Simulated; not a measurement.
System: C3H2O, charge 0, multiplicity 1. SMILES: C=C=C=O
Geometry: optimised at B3LYP-D3(BJ)/def2-TZVP.

Wanted: enthalpy of formation at 298 K, in kcal/mol. Terms: no dispersion term unless named; UHF or UKS for open shells; non-relativistic; no spin-orbit coupling; six Cartesian d functions in 6-31G* and its kin unless marked 5d. Ab initio and DFT rows: single points at B3LYP-D3(BJ) geometries, with unscaled harmonic terms from B3LYP/6-31G* at its own minima, enthalpies of formation by atomisation with measured atoms.

```json
[
 {"species": "C=C=C=O", "coefficient": "+1", "E at PBE/6-31G*, Eh": "-190.43428", "E at B3LYP/def2-TZVPD, Eh": "-190.73981", "H(298 K) - E, kcal/mol": "26.88"},
 {"species": "C atom", "coefficient": "-3", "E at PBE/6-31G*, Eh": "-37.78288", "E at B3LYP/def2-TZVPD, Eh": "-37.85953", "H(298 K) - E, kcal/mol": "-"},
 {"species": "H atom", "coefficient": "-2", "E at PBE/6-31G*, Eh": "-0.49743", "E at B3LYP/def2-TZVPD, Eh": "-0.50215", "H(298 K) - E, kcal/mol": "-"},
 {"species": "O atom", "coefficient": "-1", "E at PBE/6-31G*, Eh": "-74.97380", "E at B3LYP/def2-TZVPD, Eh": "-75.09698", "H(298 K) - E, kcal/mol": "-"}
]
```

The atoms take no thermal term, since their enthalpies of formation at 0 K are used: the result is the sum of coefficient times E, plus the molecule's thermal term, plus number times (enthalpy of formation minus H(298) - H(0)) over the atoms. Measured values of the atoms (G2/97 table in ASE), kcal/mol:

```json
[
 {"atom": "C", "number": "3", "enthalpy of formation of the gas at 0 K": "169.98", "H(298) - H(0) of the element's standard state": "0.25"},
 {"atom": "H", "number": "2", "enthalpy of formation of the gas at 0 K": "51.63", "H(298) - H(0) of the element's standard state": "1.01"},
 {"atom": "O", "number": "1", "enthalpy of formation of the gas at 0 K": "58.99", "H(298) - H(0) of the element's standard state": "1.04"}
]
```

 1 Eh = 627.5095 kcal/mol.

Problem. Work the quantity out at each level.

Solution. 
- PBE/6-31G*: the sum of coefficient times E is -1.11698 Eh, or -700.92 kcal/mol; the thermal terms add 26.88; the atoms' measured terms add 668.38. Result: -5.7 kcal/mol.
- B3LYP/def2-TZVPD: the sum of coefficient times E is -1.05994 Eh, or -665.12 kcal/mol; the thermal terms add 26.88; the atoms' measured terms add 668.38. Result: 30.1 kcal/mol.
